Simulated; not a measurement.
The input, for the program:

```yaml
crystal:
  periodic: [false, false, false]
  atoms:
    - {symbol: Sn, position_ang: [0.000000, 0.000000, 0.000000]}
    - {symbol: H, position_ang: [0.000000, 0.000000, -1.655400]}
    - {symbol: H, position_ang: [0.000000, 0.000000, 1.655400]}
basis:
  gaussian: {orbitals: def2-TZVPP}
total_charge: 1
magnetization: {spin_polarized: false, initial_magnetization: 1}
correlation: {method: sc_nevpt2, electrons: outside_noble_gas, active_space: {window: {electrons: 3, orbitals: 3}}}
```

```sh
$ dft run in.yaml --threads 2 --pin off --events-out ev --progress --plain --max-ram 24576MiB --backend cuda --devices 0, --max-vram 18GiB
```

Log:

```
626 factors; integrals over basis functions are off by at most 1.5e-3 eV
mean field evaluation 1: about -5827.1299 eV, gradient 7.7e0 eV
mean field evaluation 2: about -5827.1310 eV, gradient 7.7e0 eV
mean field evaluation 4: about -5827.4306 eV, gradient 5.1e-1 eV
mean field evaluation 8: about -5827.4313 eV, gradient 8.4e-5 eV
mean field evaluation 16: about -5827.4313 eV, gradient 1.6e-6 eV
mean field -5827.43128264 eV, -214.1541496621 hartree, gradient 8.4e-7 eV, S^2 0.750000; 4 other end points of the search recorded, 0 dependent functions left out
reference -5827.43128264 eV, -214.1541496621 hartree; 12, 11 occupied and 66, 67 virtual orbitals, 626 factors
state -5827.97704951 eV, -214.1742062247 hartree
state -5827.97704951 eV, -214.1742062247 hartree; corrected -5829.48710290 eV, -214.2296996632 hartree
Total energy: -5829.48710290 eV, -214.2296996632 hartree
```

For the same geometry and basis full CI lies 548.4 meV lower.

Ran on 2 threads of AMD EPYC 7R13 with a shared H100 80 GB, shared host: 4.7 s wall, 0.78 GiB peak host memory.
